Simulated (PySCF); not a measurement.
Gas-phase reaction: 2 COS + 3 C₄H₁₀ (n-butane) → 2 SH + 3 C₄H₈ (1-butene) + CH₃COOH

Method: PySCF energies plus ideal-gas RRHO corrections (1 bar). The comparison is the NASA 1993 polynomial table, which mixes measured and estimated data. S°(298 K) at PBE0/def2-TZVP differs from the NASA 1993 table for C₄H₁₀ (n-butane) (-9 J/mol/K), C₄H₈ (1-butene) (-15 J/mol/K); whether the harmonic model or the table's entry is off was not settled. † marks an energy on the PBE0/def2-TZVP geometry and frequencies; other levels use their own. CCSD(T) freezes the core. 6-31G* has spherical d functions here. Open shells (unrestricted): SH (multiplicity 2, electronic degeneracy 4); the rest are closed-shell singlets. Spin-orbit splitting is ignored; it lowers the true energy and changes the entropy of SH. B3LYP is the form with VWN-RPA correlation. For this reaction the table lies outside the span of B3LYP, M06-2X, MP2, r2SCAN, ωB97M-V, ωB97X-V in their largest bases here; which side is off was not settled. CCSD(T) isn't extrapolated to the basis-set limit. The harmonic model lacks anharmonicity and excited electronic states, which grow with temperature; levels with a mode under 35 cm⁻¹ are left out. Internal rotation in C₄H₁₀ (n-butane), C₄H₈ (1-butene), CH₃COOH is treated as a harmonic vibration of one conformer, which makes the entropy rough. The table's entry may be an old estimate for SH (not checked at source). Warning, large T1 diagnostic: COS (CCSD(T)/def2-SVP†).

ΔH° and ΔS° at 298 K: table 499 kJ, 206 J/K; B3LYP/6-31G* 554 kJ, 200 J/K; B3LYP/def2-TZVP† 515 kJ, 198 J/K; CCSD(T)/def2-SVP† 528 kJ, 198 J/K; M06-2X/def2-TZVP† 525 kJ, 198 J/K; LDA/def2-TZVP† 614 kJ, 198 J/K.

**Question.** With the heat capacities included, give log10 K at 500, 800, 1000, 1200, 1400 K for each.

**Answer.** 
```
T (K)  table  B3LYP/6-31G*  B3LYP/def2-TZVP†  CCSD(T)/def2-SVP†  M06-2X/def2-TZVP†  LDA/def2-TZVP†
-----  -----  ------------  ----------------  -----------------  -----------------  --------------
500    -41.4         -47.3             -43.3              -44.7              -44.3           -53.7
800    -21.8         -25.4             -23.0              -23.9              -23.6           -29.5
1000   -15.3         -18.1             -16.2              -16.9              -16.7           -21.4
1200   -11.0         -13.3             -11.7              -12.3              -12.1           -16.0
1400    -7.9          -9.8              -8.4               -9.0               -8.8           -12.2
```
Ten kJ in ΔG° is worth 1.04 decades in K at 500 K and 0.37 at 1400 K. Holding ΔH° and ΔS° at their 298 K values would give -7.9 (table), -10.2 (B3LYP/6-31G*), -8.8 (B3LYP/def2-TZVP†) at 1400 K.
